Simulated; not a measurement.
Relaxation of ethylene (intended: SMILES C=C; every atom displaced at random, sigma 0.10 A). Method: PBE-D3(BJ)/def2-TZVP, restricted.

Input:
```yaml
crystal:
  periodic: [false, false, false]
  atoms:
    - { symbol: C, position_ang: [-0.6002, -0.1598, -0.1155] }
    - { symbol: C, position_ang: [0.4655, -0.0481, -0.0199] }
    - { symbol: H, position_ang: [-1.2631, 0.9346, 0.165] }
    - { symbol: H, position_ang: [-1.1488, -0.9818, -0.2611] }
    - { symbol: H, position_ang: [1.2385, -0.6512, 0.0404] }
    - { symbol: H, position_ang: [1.308, 0.9064, 0.1912] }
basis:
  gaussian: { orbitals: def2-TZVP }
hamiltonian:
  xc: pbe
  dispersion: d3bj
magnetization:
  spin_polarized: false
relax:
  f_tol: 0.004
  max_steps: 150
  escape_saddle: false
```

Output:

```
[...]
integrals: 0.01 GiB planned
536 factors; their error is unknown
mean field: 0.16 GiB planned
mean field evaluation 1: about -2116.1344 eV, gradient 8.1e1 eV
mean field evaluation 2: about -2084.2165 eV, gradient 1.3e2 eV
mean field evaluation 4: about -2131.0686 eV, gradient 5.3e0 eV
mean field evaluation 8: about -2131.1202 eV, gradient 3.8e-1 eV
mean field evaluation 16: about -2131.1204 eV, gradient 1.0e-5 eV
mean field -2131.12038050 eV, -78.3172294582 hartree, gradient 1.1e-5 eV, S^2 0.000000; 0 other end points of the search recorded, 0 dependent functions left out
the calculation of the forces begins
reference -2131.12041288 eV, -78.3172306480 hartree; 8, 8 occupied and 78, 78 virtual orbitals, 536 factors
relax step   1: F+E_penalty+E_count = -2131.18571448 eV  Δ(F+E_penalty+E_count) = +0.000e0 eV  max|allowed force component| = 3.032e1 eV/Å  Δτ_max = 0.0000 Å  (27 SCF iters, accepted)
these checks for a lower state are left out or cut short: starts, cluster_reference, orbital_swaps, neighbouring_geometries, increment
integrals: 0.01 GiB planned
536 factors; their error is unknown
mean field: 0.16 GiB planned
mean field -2135.60000733 eV, -78.4818527079 hartree, gradient 2.5e-5 eV, S^2 0.000000; 0 other end points of the search recorded, 0 dependent functions left out
the calculation of the forces begins
reference -2135.60003859 eV, -78.4818538566 hartree; 8, 8 occupied and 78, 78 virtual orbitals, 536 factors
relax step   2: F+E_penalty+E_count = -2135.66346559 eV  Δ(F+E_penalty+E_count) = -4.478e0 eV  max|allowed force component| = 4.444e0 eV/Å  Δτ_max = 0.1907 Å  (34 SCF iters, accepted)
these checks for a lower state are left out or cut short: starts, cluster_reference, orbital_swaps, neighbouring_geometries, increment
integrals: 0.01 GiB planned
536 factors; their error is unknown
mean field: 0.16 GiB planned
mean field evaluation 32: about -2136.0785 eV, gradient 9.0e-6 eV
mean field -2136.07854787 eV, -78.4994387480 hartree, gradient 9.0e-6 eV, S^2 0.000000; 0 other end points of the search recorded, 0 dependent functions left out
the calculation of the forces begins
reference -2136.07857746 eV, -78.4994398354 hartree; 8, 8 occupied and 78, 78 virtual orbitals, 536 factors
relax step   3: F+E_penalty+E_count = -2136.14245494 eV  Δ(F+E_penalty+E_count) = -4.790e-1 eV  max|allowed force component| = 2.659e-1 eV/Å  Δτ_max = 0.1421 Å  (27 SCF iters, accepted)
these checks for a lower state are left out or cut short: starts, cluster_reference, orbital_swaps, neighbouring_geometries, increment
integrals: 0.01 GiB planned
536 factors; their error is unknown
mean field: 0.16 GiB planned
mean field -2136.10416944 eV, -78.5003803237 hartree, gradient 9.2e-6 eV, S^2 0.000000; 0 other end points of the search recorded, 0 dependent functions left out
the calculation of the forces begins
reference -2136.10419891 eV, -78.5003814066 hartree; 8, 8 occupied and 78, 78 virtual orbitals, 536 factors
relax step   4: F+E_penalty+E_count = -2136.16807287 eV  Δ(F+E_penalty+E_count) = -2.562e-2 eV  max|allowed force component| = 2.148e-2 eV/Å  Δτ_max = 0.0521 Å  (27 SCF iters, accepted)
these checks for a lower state are left out or cut short: starts, cluster_reference, orbital_swaps, neighbouring_geometries, increment
integrals: 0.01 GiB planned
536 factors; their error is unknown
mean field: 0.16 GiB planned
mean field -2136.10428296 eV, -78.5003844952 hartree, gradient 6.6e-6 eV, S^2 0.000000; 0 other end points of the search recorded, 0 dependent functions left out
the calculation of the forces begins
reference -2136.10431243 eV, -78.5003855782 hartree; 8, 8 occupied and 78, 78 virtual orbitals, 536 factors
relax step   5: F+E_penalty+E_count = -2136.16820587 eV  Δ(F+E_penalty+E_count) = -1.330e-4 eV  max|allowed force component| = 1.646e-2 eV/Å  Δτ_max = 0.0037 Å  (29 SCF iters, accepted)
these checks for a lower state are left out or cut short: starts, cluster_reference, orbital_swaps, neighbouring_geometries, increment
integrals: 0.01 GiB planned
536 factors; their error is unknown
mean field: 0.16 GiB planned
mean field -2136.10430698 eV, -78.5003853780 hartree, gradient 2.4e-5 eV, S^2 0.000000; 0 other end points of the search recorded, 0 dependent functions left out
the calculation of the forces begins
reference -2136.10433646 eV, -78.5003864612 hartree; 8, 8 occupied and 78, 78 virtual orbitals, 536 factors
relax step   6: F+E_penalty+E_count = -2136.16822733 eV  Δ(F+E_penalty+E_count) = -2.146e-5 eV  max|allowed force component| = 2.767e-3 eV/Å  Δτ_max = 0.0009 Å  (28 SCF iters, accepted)
integrals: 0.01 GiB planned
536 factors; their error is unknown
mean field: 0.16 GiB planned
mean field evaluation 64: about -2136.1250 eV, gradient 7.7e-1 eV
mean field -2136.10430698 eV, -78.5003853780 hartree, gradient 1.9e-5 eV, S^2 0.000000; 1 other end points of the search recorded, 0 dependent functions left out
the calculation of the forces begins
reference -2136.10433646 eV, -78.5003864612 hartree; 8, 8 occupied and 78, 78 virtual orbitals, 536 factors
Total energy: -2136.16825680 eV, -78.5027354906 hartree
Atom 0 at    -0.664135    -0.031303    -0.044810 Å, force     0.002670     0.000179    -0.000014 eV/Å
Atom 1 at     0.664107     0.031348     0.044853 Å, force    -0.002767     0.000037    -0.000014 eV/Å
Atom 2 at    -1.289990     0.855458     0.074337 Å, force    -0.000510     0.000893     0.000092 eV/Å
Atom 3 at    -1.182442    -0.972046    -0.241252 Å, force    -0.000534    -0.000963    -0.000043 eV/Å
Atom 4 at     1.289908    -0.855449    -0.074266 Å, force     0.000763    -0.000877    -0.000238 eV/Å
Atom 5 at     1.182452     0.972090     0.241238 Å, force     0.000378     0.000731     0.000216 eV/Å
Dipole moment:    -0.000001    -0.000001    -0.000003 e Å
```

Vibrations at the relaxed geometry, end of the output:

```
mean field -2136.10429792 eV, -78.5003850450 hartree, gradient 1.3e-6 eV, S^2 0.000000; 0 other end points of the search recorded, 0 dependent functions left out
the calculation of the forces begins
reference -2136.10432743 eV, -78.5003861296 hartree; 8, 8 occupied and 78, 78 virtual orbitals, 536 factors
Total energy: -2136.16825918 eV, -78.5027355781 hartree
Atom 0 at    -0.664135    -0.031302    -0.044810 Å, force     0.002608     0.000180    -0.000012 eV/Å
Atom 1 at     0.664107     0.031349     0.044853 Å, force    -0.002702     0.000029    -0.000017 eV/Å
Atom 2 at    -1.289990     0.855458     0.074337 Å, force    -0.000491     0.000884     0.000090 eV/Å
Atom 3 at    -1.182442    -0.972046    -0.241253 Å, force    -0.000540    -0.000976    -0.000047 eV/Å
Atom 4 at     1.289908    -0.855449    -0.074266 Å, force     0.000739    -0.000865    -0.000235 eV/Å
Atom 5 at     1.182452     0.972090     0.241238 Å, force     0.000386     0.000749     0.000221 eV/Å
Dipole moment:    -0.000001    -0.000001    -0.000003 e Å
Vibrations: 805.64 931.87 937.63 1032.91 1200.94 1341.40 1423.25 1642.65 3064.26 3077.09 3135.85 3164.40 cm⁻¹, zero-point energy 1.348818 eV
```

Outcome: the intended bonds are there; minimum. Bonds are judged by distance (1.2 times the sum of covalent radii, 1.32 for bridging hydrogen, 1.5 where pieces are held stiffly; atoms across a flat four-ring of two O, N, S or halogen bridges, and doubly bridged s-block atoms, are not joined).
